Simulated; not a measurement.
Ideal-gas functions of `C#COC=N` at 600 K and 1 bar, from a frequency run at PBE0-D4/def2-TZVP.

Molar mass 69.06 g/mol, point group Cs (symmetry number 1), electronic degeneracy 1, moments of inertia 35.436, 123.803, 159.239 u Å². Harmonic wavenumbers (cm⁻¹, unscaled): 170, 221, 463, 472, 581, 663, 740, 865, 897, 1059, 1117, 1215, 1390, 1764, 2289, 3220, 3468, 3494.

Use S(trans) = R[1.5 ln M + 2.5 ln T − 1.1517]; rotational temperatures θ = 24.2544 K / I; S(rot) = R[ln(√π/σ · √(T³/θAθBθC)) + 1.5]; for each mode x = 1.438777 ν̃/T, S = R[x/(eˣ − 1) − ln(1 − e⁻ˣ)] and H = RT x/(eˣ − 1); 1 cm⁻¹ = 0.0119627 kJ/mol; R = 8.31446 J/(mol·K).

Q: By hand: the entropy, in J/(mol·K).

A: Translation 176.2. Rotation: θ = 0.6845, 0.1959, 0.1523 K, giving 113.2. Vibration, mode by mode: 15.83, 13.69, 7.86, 7.71, 6.20, 5.28, 4.56, 3.59, 3.38, 2.49, 2.23, 1.85, 1.33, 0.64, 0.22, 0.03, 0.02, 0.02, in all 77.0. Electronic 0.0. Sum 366.4 J/(mol·K).

Q: By hand: H − E and G − E in kJ/mol, counted from the electronic energy.

A: Zero-point energy ½ × 24088 × 0.0119627 = 144.1; thermal vibration 26.2; translation, rotation and pV give 4 RT = 20.0. H − E = 190.3 kJ/mol, and G − E = 190.3 − 600 × 366.4/1000 = -29.5 kJ/mol.

Vibration gives 21 % of the entropy. The sum counts one conformer and one mirror image; others add a mixing term.

Wall-clock times of runs on this molecule (8 atoms): PBE0-D4/def2-TZVP relaxation, 26 s; PBE0-D4/def2-TZVP vibrational analysis, 1.8 min. They ran on 2 threads of Arm Neoverse V1. The hosts were shared, so the times are rough. The program was a development build.
